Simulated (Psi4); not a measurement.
# C3HN (cyanoacetylene): B3LYP/6-31G(d) (spherical functions, sweep point 3)

What is the vertical electron affinity of C3HN (cyanoacetylene) at B3LYP/6-31G* (spherical functions, sweep point 3)? The job is set up through a Python script.

The results are computed with Psi4 1.11.

## 1. The molecule

C3HN has 5 atoms, charge 0, and is taken as a singlet. As SMILES, `C#CC#N`. The shape is that of a PBE0-D4/def2-TZVP optimisation.

Bond lengths: C1–C2 1.201 Å, C2–C3 1.369 Å, C3–N4 1.154 Å, C1–H5 1.066 Å. Angles: C1–C2–C3 180.0°, C2–C3–N4 180.0°, C2–C1–H5 179.9°.

## 2. A single-point energy at B3LYP/6-31G(d) (spherical functions, sweep point 3)

calc.py

```python
import psi4

psi4.set_memory('1600 MB')
psi4.set_num_threads(1)
psi4.core.set_output_file('run.log', False)

m = psi4.geometry("""
C     -0.137800     1.253000     0.148800
C     -0.000300     0.068900     0.002100
C      0.157500    -1.280600    -0.165000
N      0.291100    -2.418400    -0.305600
H     -0.260600     2.303500     0.278300
symmetry c1
""")

psi4.set_options({
    'puream': True,
    'scf_type': 'pk',
    'dft_radial_points': 99,
    'dft_spherical_points': 590,
})

e, wfn = psi4.energy("b3lyp/6-31G*", return_wfn=True)
print('E =', round(e, 9))
```

Started as:

```sh
$ python calc.py
```

run.log:

```text
[...]
  Running in c1 symmetry.
[...]
  Nuclear repulsion =   77.250015080974137
[...]
  Multiplicity = 1
[...]
  Nalpha       = 13
  Nbeta        = 13
[...]
    Number of basis functions: 58
[...]
   @RKS iter   1:  -169.39092985377366   -4.97624e-01   9.90979e-03 DIIS/ADIIS
[...]
   @RKS iter   9:  -169.56726173564718   -1.25025e-08   1.81996e-07 DIIS
[...]
    Orbital Energies [Eh]
    ---------------------
    Doubly Occupied:
       1A    -14.362254     2A    -10.255635     3A    -10.244249
       4A    -10.240026     5A     -0.931943     6A     -0.810905
       7A     -0.681072     8A     -0.560873     9A     -0.401892
      10A     -0.401892    11A     -0.384251    12A     -0.310161
      13A     -0.310161
[...]
  @RKS Final Energy:  -169.56726173564718
   => Energetics <=
    Nuclear Repulsion Energy =             77.2500150809741370
    One-Electron Energy =                -380.2008529126565008
    Two-Electron Energy =                 152.3411434762781198
    DFT Exchange-Correlation Energy =     -18.9575673802429492
    Empirical Dispersion Energy =           0.0000000000000000
    VV10 Nonlocal Energy =                  0.0000000000000000
    Total Energy =                       -169.5672617356471790
[...]
 Multipole Moments:
 ------------------------------------------------------------------------------------
     Multipole            Electronic (a.u.)      Nuclear  (a.u.)        Total (a.u.)
 ------------------------------------------------------------------------------------
 L = 1.  Multiply by 2.5417464519 to convert [e a0] to [Debye]
 Dipole X            :          0.1462826           -0.3192847           -0.1730021
 Dipole Y            :         -1.2578017            2.7353105            1.4775088
 Dipole Z            :         -0.1555859            0.3381480            0.1825620
 Magnitude           :                                                    1.4987632
[...]
```

The script printed:

```text
E = -169.567261736
```

Run time: 9 s. Hardware: 1 thread of Intel Xeon Platinum 8488C (Sapphire Rapids), shared host; peak memory 0.63 GiB.

## 3. The doublet anion

c3hn.py

```python
import psi4

psi4.set_memory('1600 MB')
psi4.set_num_threads(1)
psi4.set_output_file('output.dat', False)

geom = psi4.geometry("""
-1 2
C     -0.137800     1.253000     0.148800
C     -0.000300     0.068900     0.002100
C      0.157500    -1.280600    -0.165000
N      0.291100    -2.418400    -0.305600
H     -0.260600     2.303500     0.278300
units angstrom
symmetry c1
""")

options = {'basis': '6-31G*', 'reference': 'uks', 'puream': True, 'scf_type': 'pk', 'dft_radial_points': 99, 'dft_spherical_points': 590, 'maxiter': 150}
psi4.set_options(options)

e_tot = psi4.energy("b3lyp", molecule=geom)
print('E =', round(e_tot, 9))
```

Started as:

```sh
$ python c3hn.py
```

output.dat:

```text
[...]
  Running in c1 symmetry.
[...]
  Nuclear repulsion =   77.250015080974137
[...]
  Multiplicity = 2
[...]
  Nalpha       = 14
  Nbeta        = 13
[...]
    Number of basis functions: 58
[...]
   @UKS iter   1:  -169.20000997000912   -3.06704e-01   1.28676e-02 DIIS/ADIIS
[...]
   @UKS iter  10:  -169.52116896899008   -7.53232e-08   9.75073e-07 DIIS
[...]
   @S^2 Observed:                7.557749099E-01
[...]
    Orbital Energies [Eh]
    ---------------------
    Alpha Occupied:
       1A    -14.066214     2A     -9.969965     3A     -9.959475
       4A     -9.943621     5A     -0.657445     6A     -0.535333
       7A     -0.405446     8A     -0.296691     9A     -0.144296
      10A     -0.134633    11A     -0.126111    12A     -0.058245
      13A     -0.045296    14A      0.143767
    Alpha Virtual:
      15A      0.209130    16A      0.294463    17A      0.397288
      18A      0.412189    19A      0.429025    20A      0.556184
      21A      0.637064    22A      0.724170    23A      0.725990
      24A      0.770867    25A      0.810773    26A      0.815066
[...]
  @UKS Final Energy:  -169.52116896899008
   => Energetics <=
    Nuclear Repulsion Energy =             77.2500150809741370
    One-Electron Energy =                -387.3006837754268190
    Two-Electron Energy =                 159.7728844901969580
    DFT Exchange-Correlation Energy =     -19.2433847647343725
    Empirical Dispersion Energy =           0.0000000000000000
    VV10 Nonlocal Energy =                  0.0000000000000000
    Total Energy =                       -169.5211689689900822
[...]
 Multipole Moments:
 ------------------------------------------------------------------------------------
     Multipole            Electronic (a.u.)      Nuclear  (a.u.)        Total (a.u.)
 ------------------------------------------------------------------------------------
 L = 1.  Multiply by 2.5417464519 to convert [e a0] to [Debye]
 Dipole X            :          0.2112285           -0.3192847           -0.1080562
 Dipole Y            :         -1.8165713            2.7353105            0.9187392
 Dipole Z            :         -0.2248780            0.3381480            0.1132700
 Magnitude           :                                                    0.9319806
[...]
```

On the terminal:

```text
E = -169.521168969
```

Run time: 12 s. Hardware: 1 thread of Intel Xeon Platinum 8488C (Sapphire Rapids), shared host; peak memory 0.63 GiB.

## 4. What came out

At B3LYP/6-31G* (spherical functions, sweep point 3):

| quantity | value |
| --- | --- |
| singlet C3HN: total energy | -169.56726 Eh |
| singlet C3HN: dipole moment | 3.81 D |
| singlet C3HN: HOMO energy | -8.44 eV |
| singlet C3HN: LUMO energy | -1.40 eV |
| singlet C3HN: HOMO–LUMO gap | 7.04 eV |
| doublet anion: total energy | -169.52117 Eh |
| doublet anion: HOMO energy (highest over α and β) | 3.91 eV |
| doublet anion: LUMO energy (lowest over α and β) | 5.69 eV |
| doublet anion: ⟨S²⟩ | 0.756 |
| vertical electron affinity (to the doublet anion) | -1.254 eV |

In words: The anion lies 1.25 eV (29 kcal/mol) above the neutral: the electron isn't bound at this level, and such a value depends on the basis. Without diffuse functions anions come out too high. The HOMO (doublet anion) lies at positive energy, 3.91 eV; only total energies tell whether the electron is bound.
